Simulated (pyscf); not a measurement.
**Routes from `[OH][SiH2][Si]([F])([SiH3])[SiH3]` + `[H][H]`**

Candidate steps break at most two bonds and form at most two, but a saddle found can join other species than those searched for: row 2 breaks three bonds (Si–O, Si–F, H–H) and forms three (Si–O to the other silicon, Si–H, H–F). Each was searched with GFN2-xTB (tblite) first. Structures and frequencies: ωB97X-D3(BJ)/def2-SVP in PySCF. Energies: ωB97M-D3(BJ)/def2-TZVP, eV, from the separated reactants, singlet surface; ΔG‡ with ideal gas, 1 atm, RRHO with modes under 100 cm⁻¹ raised to 100, one conformer, R ln 2 for chiral ones without a mode under 150 cm⁻¹.

| products | type | ΔE‡ | ΔE | ΔG‡ 298 K | ΔG‡ 900 K | ν‡ (cm⁻¹) |
|---|---|---|---|---|---|---|
| F–Si(SiH₃)(SiH₃)–SiH₃ + H₂O | four-centre exchange | 2.17 | +0.58 | 2.59 | 3.42 | 1311i |
| HO–Si(SiH₃)(SiH₃)–SiH₃ + HF | multi-bond step | 2.63 | +1.02 | 3.01 | 3.84 | 971i |

Row 1: On the product side the descent ends in a complex (not fully relaxed), 0.24 eV under the separated species and 1.86 eV under the saddle at ωB97X-D3(BJ)/def2-TZVP. 

Plain bond fissions and candidates not yet searched are not listed, and one of them may be faster. Each barrier is that of the saddle found; lower ones may exist.
